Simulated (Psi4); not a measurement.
# M06-L/def2-TZVPD (sweep point 8) run of BHF2 (SMILES FBF)

Aim: the vertical singlet–triplet gap of BHF2 at M06-L/def2-TZVPD (sweep point 8), from 2 runs. 

The calculation is run with Psi4 1.11.

7 further runs of the same task are left out: 4 that didn't finish, 3 set aside as unsound or not needed.

**1. Starting point**

BHF2: 4 atoms, total charge 0, spin state singlet. SMILES: `FBF`. Geometry: relaxed at PBE0-D4/def2-TZVP.

Bond lengths: F1–B2 1.313 Å, B2–F3 1.313 Å, B2–H4 1.191 Å. Angles: F1–B2–F3 118.1°, F1–B2–H4 121.0°, F3–B2–H4 121.0°.

**2. A single-point energy at M06-L/def2-TZVPD (sweep point 8)**

job.in

```
memory 1600 mb

molecule molecule1 {
  0 1
  F      2.18131087     0.86341587    -0.68389188
  B     -0.00359048    -0.05858151     0.04762110
  F     -2.07000600     0.99909820    -0.82940080
  H     -0.10771439    -1.80393256     1.46567158
  units au
  symmetry c1
}

set {
  basis                def2-TZVPD
  puream               true
  scf_type             pk
  dft_radial_points    250
  dft_spherical_points 1202
}

E, wfn = energy("m06-l", return_wfn=True)
print_variables()
```

Launch:

```bash
$ psi4 -n 1 job.in job.out
```

job.out:

```text
[...]
  Running in c1 symmetry.
[...]
  Nuclear repulsion =   61.888554693034997
[...]
  Multiplicity = 1
[...]
  Nalpha       = 12
  Nbeta        = 12
[...]
    Number of basis functions: 126
[...]
   @RKS iter   1:  -225.22873723516770   -4.73110e-01   4.20675e-03 ADIIS/DIIS
[...]
   @RKS iter   7:  -225.31163167286331   -2.25491e-07   8.62484e-07 DIIS
[...]
    Orbital Energies [Eh]
    ---------------------
    Doubly Occupied:
       1A    -24.523777     2A    -24.523699     3A     -6.751817
       4A     -1.228587     5A     -1.202555     6A     -0.549546
       7A     -0.501164     8A     -0.473204     9A     -0.454851
      10A     -0.404795    11A     -0.385645    12A     -0.345571
[...]
  @RKS Final Energy:  -225.31163167286331
   => Energetics <=
    Nuclear Repulsion Energy =             61.8885546930349975
    One-Electron Energy =                -435.3278296914581915
    Two-Electron Energy =                 173.5550521424115118
    DFT Exchange-Correlation Energy =     -25.4274088168516492
    Empirical Dispersion Energy =           0.0000000000000000
    VV10 Nonlocal Energy =                  0.0000000000000000
    Total Energy =                       -225.3116316728633137
[...]
 Multipole Moments:
 ------------------------------------------------------------------------------------
     Multipole            Electronic (a.u.)      Nuclear  (a.u.)        Total (a.u.)
 ------------------------------------------------------------------------------------
 L = 1.  Multiply by 2.5417464519 to convert [e a0] to [Debye]
 Dipole X            :          0.0550045           -0.0675938           -0.0125892
 Dipole Y            :          0.9242781           -1.1322755           -0.2079974
 Dipole Z            :         -0.7509379            0.9199550            0.1690170
 Magnitude           :                                                    0.2683061
[...]
```

Run time: 76 s. Hardware: 1 thread of AMD EPYC 9R14 (Zen 4), shared host; peak memory 0.91 GiB.

**3. The triplet**

bf2h.inp

```
memory 1.6 GB

molecule mol {
  0 3
  F      2.18131087     0.86341587    -0.68389188
  B     -0.00359048    -0.05858151     0.04762110
  F     -2.07000600     0.99909820    -0.82940080
  H     -0.10771439    -1.80393256     1.46567158
  units au
  symmetry c1
}

set globals {
  basis def2-TZVPD
  reference uks
  puream true
  scf_type pk
  dft_radial_points 250
  dft_spherical_points 1202
  maxiter 150
}

energy_value, wavefunction = energy('m06-l', return_wfn=True)
```

Launch:

```bash
$ psi4 -n 1 bf2h.inp bf2h.out
```

bf2h.out:

```text
[...]
  Running in c1 symmetry.
[...]
  Nuclear repulsion =   61.888554693034997
[...]
  Multiplicity = 3
[...]
  Nalpha       = 13
  Nbeta        = 11
[...]
    Number of basis functions: 126
[...]
   @UKS iter   1:  -224.95410143553698   -1.98474e-01   3.53394e-03 DIIS/ADIIS
[...]
   @UKS iter  10:  -225.02925145956280   -6.33470e-08   6.43138e-07 DIIS
[...]
   @S^2 Observed:                2.005427985E+00
[...]
    Orbital Energies [Eh]
    ---------------------
    Alpha Occupied:
       1A    -24.549682     2A    -24.549674     3A     -6.719565
       4A     -1.249962     5A     -1.225634     6A     -0.586083
       7A     -0.526421     8A     -0.523972     9A     -0.472095
      10A     -0.423063    11A     -0.421611    12A     -0.416210
      13A     -0.084983
    Alpha Virtual:
      14A     -0.003527    15A      0.027270    16A      0.041490
      17A      0.075966    18A      0.084599    19A      0.096019
      20A      0.098068    21A      0.123005    22A      0.126272
      23A      0.133693    24A      0.156578    25A      0.167817
[...]
  @UKS Final Energy:  -225.02925145956280
   => Energetics <=
    Nuclear Repulsion Energy =             61.8885546930349975
    One-Electron Energy =                -434.7962633502896779
    Two-Electron Energy =                 173.2306258452237557
    DFT Exchange-Correlation Energy =     -25.3521686475318901
    Empirical Dispersion Energy =           0.0000000000000000
    VV10 Nonlocal Energy =                  0.0000000000000000
    Total Energy =                       -225.0292514595628006
[...]
 Multipole Moments:
 ------------------------------------------------------------------------------------
     Multipole            Electronic (a.u.)      Nuclear  (a.u.)        Total (a.u.)
 ------------------------------------------------------------------------------------
 L = 1.  Multiply by 2.5417464519 to convert [e a0] to [Debye]
 Dipole X            :          0.0499026           -0.0675938           -0.0176912
 Dipole Y            :          0.8366299           -1.1322755           -0.2956456
 Dipole Z            :         -0.6798035            0.9199550            0.2401514
 Magnitude           :                                                    0.3813030
[...]
```

Wall time 3 min (1 thread of AMD EPYC 9R14 (Zen 4), shared host); peak memory 0.92 GiB.

**4. Results**

At M06-L/def2-TZVPD (sweep point 8):

```
                                        quantity          value
                           singlet: total energy  -225.31163 Eh
                          singlet: dipole moment         0.68 D
                            singlet: HOMO energy       -9.40 eV
                            singlet: LUMO energy       -0.91 eV
                          singlet: HOMO–LUMO gap        8.50 eV
                           triplet: total energy  -225.02925 Eh
                          triplet: dipole moment         0.97 D
     triplet: HOMO energy (highest over α and β)       -2.31 eV
                                   triplet: ⟨S²⟩          2.005
vertical energy of the triplet above the singlet       7.684 eV
```

What this shows: At this shape the triplet lies 7.68 eV (741 kJ/mol) above the singlet.
